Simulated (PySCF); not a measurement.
Structure problem from calculated spectra and properties.

Formula: C5H5F.

| Property | Result |
| --- | --- |
| Polarisability | 58.7 au [CAM-B3LYP/def2-SVPD] |
| Rotational structure | rotational constants A, B, C: 7.406, 2.672, 1.988 GHz [GFN2-xTB] |
| NMR, other nuclei | isotropic shieldings of nuclei other than C and H, by class: 333 (1 F) ppm [GIAO PBE0/pcSseg-1] |
| Dipole | 3.09 D [CAM-B3LYP/def2-SVPD] |
| 13C NMR | chemical shifts (computed TMS as zero) by class: 138.5 (1 C), 135.1 (1 C), 131.1 (1 C), 97.1 (1 C), 20.2 (1 C) ppm [GIAO PBE0/pcSseg-1] |
| Triplet | lowest triplet excitation (Tamm–Dancoff): 3.12 eV [TDA CAM-B3LYP/def2-SVPD] |
| 1H NMR | chemical shifts (computed TMS as zero) by class: 8.27 (1 H), 7.77 (1 H), 2.16 (3 H) ppm [GIAO PBE0/pcSseg-1] |
| UV, strongest line | among the 8 lowest singlet transitions: S8 at 7.29 eV (170 nm, f = 0.631) [TDDFT CAM-B3LYP/def2-SVPD] |

Gas-phase values; electronic properties from PySCF, density fitting. Levels stand in brackets. Isolated species at its GFN2-xTB geometry, gas phase. NMR classes are plain means over equivalent atoms (diastereotopic ones count apart unless rotation or inversion swaps them), as if these changed places fast.

Q: Give a SMILES that accounts for the data.

A: Numbering: `[CH3:1][C:2]([F:3])=[C:4]1[CH:5]=[CH:6]1`. Its formula, C5H5F, gives 3 degrees of unsaturation: 1 ring and 2 π bonds in the structure found. 5 carbons fall into 5 classes; from least to most shielded: alkene CH carbon [C5] (138.5 ppm), vinylic C–F carbon [C2] (135.1 ppm), alkene CH carbon [C6] (131.1 ppm), fully substituted alkene carbon [C4] (97.1 ppm), allylic carbon [C1] (20.2 ppm). Hydrogen classes from least to most shielded: 1 H on an alkene CH carbon, C5 (8.27 ppm), 1 H on an alkene CH carbon, C6 (7.77 ppm), 3 H on an allylic carbon, C1 (2.16 ppm, a mean of values up to 0.6 ppm apart in this geometry). The other shieldings belong to: 333 ppm, vinyl fluorine [F3]. The optimised geometry has point group Cs and is an asymmetric top. Structure: `CC(F)=C1C=C1`. Computed isomers that give other values at the same levels: `FC1=CCC=C1` (13C chemical shifts (computed TMS as zero) by class: 174.7 (1 C), 143.1 (1 C), 135.1 (1 C), 112.5 (1 C), 40.3 (1 C) ppm); `C=C=C/C=C/F` (rotational constant A: 24.512 GHz; this holds for the one conformer computed); `FC1C=CC=C1` (smallest rotational constant: 2.613 GHz; this holds for the one conformer computed). The assignments are read from this structure; whether some other isomer fits the data as well wasn't checked.

Wall-clock times with 11 atoms in the input: PBE0/pcSseg-1 NMR shielding (2 runs), 8.9 to 9.3 s each; TDDFT CAM-B3LYP/def2-SVPD, 20 s; TDDFT B3LYP/def2-SVPD (2 runs), 17 to 27 s each. They ran on one thread of AMD EPYC 7R43 (where recorded). Each time covers all that its run computed. Some hosts were shared with other jobs.
